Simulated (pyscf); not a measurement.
7 gas-phase steps of one pattern: four-centre exchange on the singlet surface, Ge–Te + H–H or H–H + O–Si or H–H + Se–Si or H–H + Si–Te broken and Ge–H + H–Te or H–O + H–Si or H–Se + H–Si or H–Si + H–Te formed. Single points on ωB97X-D3(BJ)/def2-SVP structures (PySCF, gas phase). Electronic energies in kJ/mol, from the separated reactants; ΔE‡ at ωB97M-D3(BJ)/def2-TZVP, beside the barrier at PBE/def2-TZVP on the same structures. Rows were drawn at random from the steps of this pattern with a verified saddle, stable references and no exit in the data more than 5 kcal/mol lower.

```json
[
 {"row": "1", "step": "H₃Si–TeH + H₂ -> TeH₂ + SiH₄", "ΔE‡(PBE)": "206.5", "ΔE‡": "239.9"},
 {"row": "2", "step": "H₃Ge–TeH + H₂ -> TeH₂ + GeH₄", "ΔE‡(PBE)": "223.7", "ΔE‡": "260.6"},
 {"row": "3", "step": "HSe–SiH₂–SeH + H₂ -> H₃Si–SeH + H₂Se", "ΔE‡(PBE)": "185.8", "ΔE‡": "226.3"},
 {"row": "4", "step": "HO–SiH₂–SiH(SiH₃)–SiH₃ + H₂ → H₃Si–SiH(SiH₃)–SiH₃ + H₂O", "ΔE‡(PBE)": "183.7", "ΔE‡": "204.5"},
 {"row": "5", "step": "H₃C–N(CH₃)–SiH₂–OH + H₂ → H₃C–N(CH₃)–SiH₃ + H₂O", "ΔE‡(PBE)": "190.0", "ΔE‡": "215.3"},
 {"row": "6", "step": "HO–Si(OH)(F)–F + H₂ → H₂O + HO–SiH(F)–F", "ΔE‡(PBE)": "193.5", "ΔE‡": "?"},
 {"row": "7", "step": "H₃Si–O–SiH₂–O–SiH₃ + H₂ → H₃Si–O–SiH₃ + HO–SiH₃", "ΔE‡(PBE)": "213.8", "ΔE‡": "241.0"}
]
```

From a straight line through the complete rows, estimate the missing barrier and say how far the line can be trusted.

Over the 6 complete rows the means are +200.6 (ΔE‡(PBE)) and 231.3 (ΔE‡); least squares gives b = 1.14 and a = 2.6 kJ/mol, with residuals of 6.5 kJ/mol (root mean square; largest 11.9, row 3). For row 6: 2.6 + 1.14 × (+193.5) = 223.2 kJ/mol. The computed barrier is 218.8 kJ/mol, 4.4 under the line. The scatter is well below the spread of the barriers (204.5 to 260.6 kJ/mol), so the line is a useful rough guide, though it rests on only 6 rows and misses one of them by 11.9 kJ/mol. Each barrier is that of the saddle found. Elements up to Kr have no core potential and no relativistic terms here. Elements past Kr carry the def2 core potentials, without spin-orbit coupling.
